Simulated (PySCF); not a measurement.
# C₃H₃NS: reorganisation energies

Wanted: reorganisation energies for C₃H₃NS (`c1cscn1`).

Programs: PySCF 2.14.0, with routines of our own; each step states its level. All values are computed. Atoms count from 0.

## 1. The system as given

8 atoms, charge 0, multiplicity 1; geometry from: GFN2-xTB.

## 2. Optimising the geometry at BHandHLYP/def2-SVP

Job settings and geometry (Å):

```
{"job": {"xc": "BHandHLYP", "basis": "def2-SVP", "grid": 1, "kind": "geom"}, "charge": 0, "multiplicity": 1}
C      0.557613     0.818663     0.370718
C      1.009155    -0.425688     0.677459
S     -0.271563    -1.567117     0.569468
C     -1.318675    -0.256932     0.115273
N     -0.756564     0.891387     0.056987
H      1.147663     1.716684     0.359718
H      1.996023    -0.735207     0.954699
H     -2.354596    -0.432378    -0.094054
```

Run with:

```
$ OMP_NUM_THREADS=1 python excited_run.py task.json out
```

One launch serves the whole session: the jobs run in the order shown.

The log of the run:

```text
step   0  E = -568.68587431  max force = 0.009625
step   1  E = -568.68399930  max force = 0.014098
step   2  E = -568.68581465  max force = 0.008161
step   3  E = -568.68633389  max force = 0.006486
step   4  E = -568.68632291  max force = 0.004800
step   5  E = -568.68644088  max force = 0.002506
step   6  E = -568.68644229  max force = 0.003016
step   7  E = -568.68647371  max force = 0.000150
step   8  E = -568.68647379  max force = 0.000045
optimisation converged
```

It took 18 s on 1 thread of Arm Neoverse V1, shared host; peak memory 0.46 GiB.

Along the way: (the energy doesn't fall at every step)

```tsv
step	energy from step 0 (eV)	largest force component (eV/Å)
0	0.0000	0.4949
1	0.0510	0.7249
2	0.0016	0.4197
3	-0.0125	0.3335
4	-0.0122	0.2468
5	-0.0154	0.1289
6	-0.0155	0.1551
7	-0.0163	0.0077
8	-0.0163	0.0023
```

Close pairs (by a distance rule), those that changed most:

```tsv
bond	before (Å)	after (Å)	change (Å)
C3–H7	1.071	1.085	+0.013
S2–C3	1.738	1.725	-0.012
C0–N4	1.353	1.364	+0.011
C1–H6	1.071	1.080	+0.010
C0–H5	1.075	1.083	+0.009
C3–N4	1.280	1.286	+0.006
C1–S2	1.719	1.717	-0.002
C0–C1	1.359	1.358	-0.001
```

The final coordinates are the input of the step that follows.

```tsv
at the end point	value
point group (found at 0.08 Å tolerance)	Cs
rotational constants (GHz, main isotopes)	8.608, 5.556, 3.376
dipole moment (D)	1.58
```

## 3. Relaxation after adding or removing an electron (C₃H₃NS+ (doublet)): UKS BHandHLYP/def2-SVP

Job settings and geometry (Å):

```
{"job": {"kind": "ionopt", "ions": [1], "xc": "BHandHLYP", "basis": "def2-SVP", "grid": 1}, "charge": 1, "multiplicity": 2}
C      0.760435     0.237284    -0.211115
C      0.859860     0.022228     1.125593
S     -0.686656    -0.364635     1.761988
C     -1.341753    -0.204595     0.174029
N     -0.490703     0.106663    -0.738245
H      1.589373     0.497217    -0.857965
H      1.740427     0.069995     1.749651
H     -2.399248    -0.361476    -0.008312
```

Method: UKS BHandHLYP/def2-SVP geometry optimisation of the ion from the geometry of its parent, gas phase.

The log of the run:

```text
step       E/Eh        max force   <S^2>
  0    -568.33911229   0.078635   0.7695
  1    -568.33826420   0.034282   0.7808
  2    -568.34641913   0.018172   0.7806
  3    -568.34803429   0.022759   0.7791
  4    -568.35040835   0.005903   0.7793
  5    -568.35052241   0.003885   0.7788
  6    -568.35058131   0.001273   0.7791
  7    -568.35058665   0.000722   0.7790
  8    -568.35059035   0.000430   0.7790
optimisation converged
```

Wall time 37 s (1 thread of Arm Neoverse V1, shared host); peak memory 0.44 GiB.

From this job:

```tsv
quantity	value
geometry moved (RMSD)	0.036 Å
⟨S²⟩	0.779
```

Bonds of the start that changed most:

```tsv
bond	start (Å)	end (Å)
C0–C1	1.357	1.445
C1–S2	1.716	1.665
S2–C3	1.725	1.774
N4–C0	1.364	1.319
C3–N4	1.286	1.303
C1–H6	1.080	1.087
```

Mulliken spin populations:

```tsv
atom	value (e)
C0	0.39
C1	0.42
S2	-0.05
C3	0.47
N4	-0.18
H5	-0.02
H6	-0.02
H7	-0.02
```

## 4. Reorganisation energies: UKS BHandHLYP/def2-SVP

The job, as its differences from that of step 3:

```diff
@@ -1,2 +1,2 @@
-{"job": {"kind": "ionopt", "ions": [1], "xc": "BHandHLYP", "basis": "def2-SVP", "grid": 1}, "charge": 1, "multiplicity": 2}
+{"job": {"kind": "reorg", "ions": [1, -1], "xc": "BHandHLYP", "basis": "def2-SVP", "grid": 1}, "charge": 0, "multiplicity": 1}
 C      0.760435     0.237284    -0.211115
```

With the program's defaults for keys left out, this is: UKS BHandHLYP/def2-SVP four-point reorganisation energy, gas phase.

The log of the run:

```text
final grid: 34392 points
cycle   1  E = -568.6563772831  dE =  1.087e+00  |g| = 3.141e-01  |ddm| = 3.224e+00
cycle   2  E = -568.6575930755  dE = -1.216e-03  |g| = 3.554e-01  |ddm| = 6.223e-01
cycle   3  E = -568.6856412013  dE = -2.805e-02  |g| = 5.221e-02  |ddm| = 3.605e-01
cycle   4  E = -568.6863434797  dE = -7.023e-04  |g| = 2.065e-02  |ddm| = 8.478e-02
cycle   5  E = -568.6864579679  dE = -1.145e-04  |g| = 6.929e-03  |ddm| = 3.197e-02
cycle   6  E = -568.6864723022  dE = -1.433e-05  |g| = 1.951e-03  |ddm| = 9.587e-03
cycle   7  E = -568.6864734395  dE = -1.137e-06  |g| = 9.610e-04  |ddm| = 3.198e-03
cycle   8  E = -568.6864737784  dE = -3.389e-07  |g| = 1.954e-04  |ddm| = 1.592e-03
cycle   9  E = -568.6864737934  dE = -1.501e-08  |g| = 4.986e-05  |ddm| = 3.554e-04
cycle  10  E = -568.6864737944  dE = -1.060e-09  |g| = 1.313e-05  |ddm| = 1.038e-04
cycle  11  E = -568.6864737945  dE = -7.981e-11  |g| = 4.811e-06  |ddm| = 2.821e-05
converged SCF energy = -568.6864737945

hole transfer: vertical 9.4063 eV, relaxation of the ion converged
  adiabatic 9.1399 eV, lambda(ion) 0.2664, lambda(parent) 0.2662, total 0.5327 eV

electron transfer: vertical -1.6222 eV, relaxation of the ion skipped
```

Wall time 5.4 s (1 thread of Arm Neoverse V1, shared host); peak memory 0.44 GiB.

## 5. Relaxation after adding or removing an electron (C3H3NS+ (doublet)): UKS BHandHLYP/def2-SVP

The job, as its differences from that of step 4:

```diff
@@ -1,2 +1,2 @@
-{"job": {"kind": "reorg", "ions": [1, -1], "xc": "BHandHLYP", "basis": "def2-SVP", "grid": 1}, "charge": 0, "multiplicity": 1}
+{"job": {"kind": "ionopt", "ions": [1], "xc": "BHandHLYP", "basis": "def2-SVP", "grid": 1}, "charge": 1, "multiplicity": 2}
 C      0.760435     0.237284    -0.211115
```

Method: UKS BHandHLYP/def2-SVP geometry optimisation of the ion from the geometry of its parent, gas phase.

The log of the run:

```text
step       E/Eh        max force   <S^2>
  0    -568.33911229   0.078635   0.7695
  1    -568.33826420   0.034282   0.7808
  2    -568.34641913   0.018172   0.7806
  3    -568.34803429   0.022759   0.7791
  4    -568.35040835   0.005903   0.7793
  5    -568.35052241   0.003885   0.7788
  6    -568.35058131   0.001273   0.7791
  7    -568.35058665   0.000722   0.7790
  8    -568.35059035   0.000430   0.7790
optimisation converged
```

Run time: 36 s. Hardware: 1 thread of Arm Neoverse V1, shared host; peak memory 0.44 GiB.

Key values:

```tsv
quantity	value
geometry moved (RMSD)	0.036 Å
⟨S²⟩	0.779
```

Bonds of the start that changed most:

```tsv
bond	start (Å)	end (Å)
C0–C1	1.357	1.445
C1–S2	1.716	1.665
S2–C3	1.725	1.774
N4–C0	1.364	1.319
C3–N4	1.286	1.303
C1–H6	1.080	1.087
```

## 6. Reorganisation energies: UKS BHandHLYP/def2-SVP

The job, as its differences from that of step 5:

```diff
@@ -1,2 +1,2 @@
-{"job": {"kind": "ionopt", "ions": [1], "xc": "BHandHLYP", "basis": "def2-SVP", "grid": 1}, "charge": 1, "multiplicity": 2}
+{"job": {"kind": "reorg", "ions": [1], "xc": "BHandHLYP", "basis": "def2-SVP", "grid": 1}, "charge": 0, "multiplicity": 1}
 C      0.760435     0.237284    -0.211115
```

Level: UKS BHandHLYP/def2-SVP four-point reorganisation energy, gas phase.

The log of the run:

```text
final grid: 34392 points
cycle   1  E = -568.6563772831  dE =  1.087e+00  |g| = 3.141e-01  |ddm| = 3.224e+00
cycle   2  E = -568.6575930755  dE = -1.216e-03  |g| = 3.554e-01  |ddm| = 6.223e-01
cycle   3  E = -568.6856412013  dE = -2.805e-02  |g| = 5.221e-02  |ddm| = 3.605e-01
cycle   4  E = -568.6863434797  dE = -7.023e-04  |g| = 2.065e-02  |ddm| = 8.478e-02
cycle   5  E = -568.6864579679  dE = -1.145e-04  |g| = 6.929e-03  |ddm| = 3.197e-02
cycle   6  E = -568.6864723022  dE = -1.433e-05  |g| = 1.951e-03  |ddm| = 9.587e-03
cycle   7  E = -568.6864734395  dE = -1.137e-06  |g| = 9.610e-04  |ddm| = 3.198e-03
cycle   8  E = -568.6864737784  dE = -3.389e-07  |g| = 1.954e-04  |ddm| = 1.592e-03
cycle   9  E = -568.6864737934  dE = -1.501e-08  |g| = 4.986e-05  |ddm| = 3.554e-04
cycle  10  E = -568.6864737944  dE = -1.060e-09  |g| = 1.313e-05  |ddm| = 1.038e-04
cycle  11  E = -568.6864737945  dE = -7.981e-11  |g| = 4.811e-06  |ddm| = 2.821e-05
converged SCF energy = -568.6864737945

hole transfer: vertical 9.4063 eV, relaxation of the ion converged
  adiabatic 9.1399 eV, lambda(ion) 0.2664, lambda(parent) 0.2662, total 0.5327 eV
```

Run time: 1.6 s. Hardware: 1 thread of Arm Neoverse V1, shared host; peak memory 0.44 GiB.

## 7. Results

```
                                                   quantity                 value
                                                point group                    Cs
                       rotational constants (main isotopes)  8.61, 5.56, 3.38 GHz
     geometry moved (RMSD) (step 3, UKS BHandHLYP/def2-SVP)               0.036 Å
hole reorganisation energy (step 4, UKS BHandHLYP/def2-SVP)             0.5327 eV
     geometry moved (RMSD) (step 5, UKS BHandHLYP/def2-SVP)               0.036 Å
hole reorganisation energy (step 6, UKS BHandHLYP/def2-SVP)             0.5327 eV
```

**Reading.** Relaxing lowered the energy by 0.016 eV in 8 steps; the close pair that moved most is C3–H7, from 1.071 to 1.085 Å. In steps 3, 5 (relaxation after adding or removing an electron), among the bonds C0–C1 changes most, from 1.357 to 1.445 Å.
